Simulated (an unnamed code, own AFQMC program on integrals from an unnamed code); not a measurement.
TaCH3F2, triplet in def2-SVP, levels against AFQMC with the constraint released

```xyz
7

C    -0.9395   -0.1766    0.6092
Ta    0.7342   -0.4560   -0.7120
F     2.0169   -1.4519    0.2355
F     0.3782    0.3713   -2.3617
H    -1.4245   -1.1231    0.9106
H    -0.6866    0.3917    1.5229
H    -1.6966    0.4147    0.0589
```

Basis def2-SVP with its core potentials. Only valence electrons are correlated. AFQMC by an in-house program on the Cholesky factors that the unnamed code writes for its CCSD(T) run. ph-AFQMC/CISD is guided by a CISD state made of CCSD amplitudes; releasing the constraint for a short imaginary time cuts its bias at the price of noise, slowly where states lie close. Uncertainties: one standard error, sampling alone. No spin–orbit coupling. The metal's outer-core s and p shells are frozen, which shifts wave-function levels against functionals.

Determinant: UHF, the one that the program's search chose, which needn't be the lowest solution. The geometry is a PBE0/def2-SVP stationary point of this or a neighbouring charge and spin state.

No full CI on the walks' own integrals is used here. The released AFQMC energy serves as the reference, which it does only where one determinant dominates, the energy is flat over the last release times and near the phaseless one (40 meV or 2 meV an electron, half that with transition metals). On small molecules, where full CI could be run and the noise was under 10 meV, such values lay within 10 meV of it in 19 cases of 20, a flattering rate, since the rule was set on those same cases; what remains of the bias isn't in the error bar.

Cautions: no spin-orbit coupling; outer-core shells of the metal frozen; higher spins were not checked; the released value is read at 0.80 1/Eh, later times being too noisy (meV from the phaseless value at times in 1/Eh: -8 ± 10 at 0.24, -9 ± 12 at 0.48, 8 ± 9 at 0.80, 3 ± 20 at 1.20); released reference can be 30 meV off for metals.

```
T1 diagnostic                               : 0.0202
weight of the determinant in the CISD state : 0.820
⟨S²⟩ of the determinant                     : 2.011
size of the correlated space                : 26 electrons in 82 orbitals
```

Reference: AFQMC with the constraint released, correlation energy -18.038 ± 0.009 eV.

| level | E − E(reference) (kJ/mol) | share of correlation (%) |
| --- | --- | --- |
| HF | 1740.4 ± 0.9 | 0.00 |
| MP2 | 103.2 ± 0.9 | 94.07 |
| CCSD | 49.0 ± 0.9 | 97.19 |
| CCSD(T) | 6.9 ± 0.9 | 99.60 |
| ph-AFQMC/CISD | -0.7 ± 1.1 | 100.04 |

Released energies are given only where the last usable release times agree within the noise; a slower fall can still hide under it.

Wall times with 7 atoms in the input: CCSD(T)/def2-SVP in the unnamed code, 17 s on one NVIDIA H100 GPU, with one thread of AMD EPYC 7R13 (Zen 3). The hosts and some GPUs were shared, so the times are rough. The unnamed code was a development build.
